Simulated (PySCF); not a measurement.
Isobutyraldehyde, C4H8O.
SMILES: `CC(C)C=O`

Torsions of this conformer, `[CH3:1][CH:2]([CH3:3])[CH:4]=[O:5]`: C1–C2–C4–O5 122°.

The closed-shell ground state was solved at several levels (PySCF, density fitting, gas phase, non-relativistic). Geometry: GFN2-xTB, one conformer, isolated molecule.

| level | basis functions | HOMO (eV) | LUMO (eV) | gap (eV) | dipole (D) |
| --- | --- | --- | --- | --- | --- |
| PBE0/def2-SVPD | 167 | -7.38 | -0.73 | 6.65 | 3.03 |
| B3LYP/pcJ-1 | 215 | -7.04 | -0.83 | 6.21 | 2.87 |

(1) Estimate the row for PBE0/pcSseg-1, a basis of 125 functions; the other rows only guide the guess.

(2) Over all these levels, which gives the widest orbital gap and which the narrowest?

(3) How far do the dipole and the HOMO energy spread over the levels?

## Answers

(1) HOMO -7.28 eV, LUMO -0.56 eV, gap 6.72 eV, dipole 2.90 D.

(2) PBE0/pcSseg-1 (global hybrid, 25 % exact exchange) has the widest, 6.72 eV, and B3LYP/pcJ-1 (global hybrid, 20 % exact exchange) the narrowest, 6.21 eV. Functional and basis both differ between the two, so the spread mixes both effects.

(3) The dipole runs from 2.87 to 3.03 D (mean 2.93 D) and the HOMO from -7.38 to -7.04 eV.

Wall time of the runs with 13 atoms in the input: PBE0/pcSseg-1 NMR shielding, 8.6 s; TDDFT PBE0/def2-SVPD, 14 s; B3LYP/pcJ-1 indirect spin-spin coupling, 18 s. They ran on one thread (processor not recorded). This isn't a like-for-like benchmark.
